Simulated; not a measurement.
One step, several reactants

1,2-elimination from carbon: in every member these bonds form or tighten: F–H; these break or loosen: C–F, C–H. Only the spectator groups change.

Gas-phase electronic energies, without zero-point energy, by CCSD(T) at an estimated basis limit (MP2 extrapolated from triple and quadruple zeta, plus CCSD(T) − MP2 in triple zeta); the program, def2-TZVPP and QZVPP, frozen cores, on PBE0-D4/def2-TZVP structures. Extrapolation: Hartree–Fock as exp(−7.88 √X), correlation as X^−2.97. All energies, in kJ/mol, count from the reactant; the end structure is reached by relaxing down from the saddle. Brackets give SMILES, or, where every atom is bracketed, only which atoms are joined. Steps whose reference was doubtful or whose search ended elsewhere are left out.

| reactants | products | saddle | end structure | saddle by PBE-D4/TZ |
| --- | --- | --- | --- | --- |
| C₂H₂F₄ (FC(F)C(F)F) | C₂HF₃ (FC=C(F)F) + HF | 361.9 | 120.0 | 298.9 |
| C₂H₂ClF₃ (FC(F)C(F)Cl) | C₂HClF₂ (FC(F)=CCl) + HF | ? | 76.4 | 280.4 |
| C₂H₄ClF (FCCCl) | C₂H₃Cl (C=CCl) + HF | 275.8 | 38.9 | 232.2 |
| C₃H₆F₂ (CC(F)CF) | C₃H₅F (CC=CF) + HF | 276.4 | 43.0 | 228.2 |
| C₃H₇F (CC(C)F) | C₃H₆ (C=CC) + HF | 254.2 | 50.7 | 213.6 |

Task: Fit a straight line of the saddle against the PBE-D4 saddle to the 4 complete rows, and use it to predict the missing value.

Result: Means: x̄ = 243.2, ȳ = 292.1. Σ(x − x̄)(y − ȳ) = 5425 and Σ(x − x̄)² = 4325, so the slope is 1.254 (correlation 1.00). For x = 280.4: y = 292.1 + 1.254 × (280.4 − (243.2)) = 338.7 kJ/mol. The calculation gives 342.9 kJ/mol, so the line misses by 4.2 kJ/mol.

Task: How do the PBE-D4 saddles lie against the coupled-cluster estimate?

Result: All lower, by 40.5 to 63.0 kJ/mol.

T1 diagnostic: at most 0.021.

For scale, one of the runs: CCSD(T)/def2-TZVPP, 239 basis functions (an equivalent command: `dft run in.yaml --threads 4`). Hardware: 4 CPU threads, shared host. Wall time 81 s; peak host memory 5.1 GiB.
